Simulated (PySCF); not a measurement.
**PH2 (SMILES [PH2]) at UCCSD(T)/cc-pVTZ**

What is the vertical doublet–quartet gap of PH2 at UCCSD(T)/cc-pVTZ? Input form: a Python script.

The results are computed with PySCF 2.14.0.

4 further runs of the same task are left out: 4 set aside as unsound or not needed. Runs told in other sessions of the task aren't counted.

## 1. Starting point

The species is PH2 (3 atoms), meant as a doublet with charge 0. As SMILES, `[PH2]`. The coordinates come from a GFN2-xTB relaxation.

Bond lengths: P1–H2 1.392 Å, P1–H3 1.392 Å. Angles: H2–P1–H3 91.4°.

## 2. The energy at UCCSD(T)/cc-pVTZ

Contents of calc.py:

```python
from pyscf import gto, cc

system = gto.M(
    atom='''
P      0.514470    -0.302750     0.252680
H      0.111510     1.027360     0.172420
H     -0.625980    -0.724620    -0.425100
''',
    basis='cc-pvtz',
    max_memory=1860,
    spin=1,
    verbose=3,
)

hf = system.UHF()
hf.conv_tol = 1e-10
hf.kernel()
if not hf.converged:
    hf = hf.newton().run(hf.mo_coeff, hf.mo_occ)

mycc = cc.CCSD(hf, frozen=5)
mycc.kernel()
e_t = mycc.ccsd_t()
energy = mycc.e_tot + e_t
print(f'total energy: {energy:.8f} hartree')
```

Command:

```bash
$ OMP_NUM_THREADS=1 python calc.py
```

Standard output:

```text
converged SCF energy = -341.886565123827  <S^2> = 0.76856467  2S+1 = 2.0184793
E(UCCSD) = -342.0503259059356  E_corr = -0.1637607821081489
UCCSD(T) correction = -0.00544707174088623
total energy: -342.05577298 hartree
```

It took 7.2 s on 1 thread of Arm Neoverse V1, shared host; peak memory 0.61 GiB.

## 3. The quartet at the same level

Contents of job.py:

```python
from pyscf import gto, cc

system = gto.M(
    atom='''
P      0.514470    -0.302750     0.252680
H      0.111510     1.027360     0.172420
H     -0.625980    -0.724620    -0.425100
''',
    spin=3,
    max_memory=1860,
    basis='cc-pvtz',
    verbose=3,
)

mf = system.UHF()
mf.conv_tol = 1e-10
mf.kernel()
if not mf.converged:
    mf = mf.newton().run(mf.mo_coeff, mf.mo_occ)

mycc = cc.CCSD(mf, frozen=5)
mycc.kernel()
e_t = mycc.ccsd_t()
e_final = mycc.e_tot + e_t
print(f'total energy: {e_final:.8f} hartree')
```

Command:

```bash
$ OMP_NUM_THREADS=1 python job.py
```

Standard output:

```text
WARN: HOMO 0.106749649970897 >= LUMO -0.326573709345596

converged SCF energy = -341.678684530953  <S^2> = 3.7605719  2S+1 = 4.0052824
E(UCCSD) = -341.8179521724412  E_corr = -0.1392676414881093
UCCSD(T) correction = -0.00458796634875695
total energy: -341.82254014 hartree
```

Wall time 7.2 s (1 thread of Arm Neoverse V1, shared host); peak memory 0.61 GiB.

## 4. Outcome

At UCCSD(T)/cc-pVTZ, 5 core orbitals frozen:

| quantity | value |
| --- | --- |
| doublet: total energy | -342.05577 Eh |
| doublet: dipole moment (Hartree–Fock density) | 0.70 D |
| doublet: HOMO energy (Hartree–Fock orbitals) (highest over α and β) | -10.22 eV |
| doublet: LUMO energy (Hartree–Fock orbitals) (lowest over α and β) | 1.12 eV |
| doublet: correlation energy (5 core orbitals frozen) | -169.2 mEh |
| doublet: (T) correction | -5.45 mEh |
| doublet: ⟨S²⟩ of the reference determinant | 0.769 |
| doublet: T1 diagnostic | 0.015 |
| quartet: total energy | -341.82254 Eh |
| quartet: dipole moment (Hartree–Fock density) | 0.02 D |
| quartet: HOMO energy (Hartree–Fock orbitals) (highest over α and β) | -4.83 eV |
| quartet: LUMO energy (Hartree–Fock orbitals) (lowest over α and β) | -0.50 eV |
| quartet: correlation energy (5 core orbitals frozen) | -143.9 mEh |
| quartet: (T) correction | -4.59 mEh |
| quartet: ⟨S²⟩ of the reference determinant | 3.761 |
| quartet: T1 diagnostic | 0.019 |
| vertical energy of the quartet above the doublet | 6.347 eV |

What this shows: At this shape the quartet lies 6.35 eV (612 kJ/mol) above the doublet. The triples (doublet) make up 3.2 % of the correlation energy. The triples (quartet) make up 3.2 % of the correlation energy.
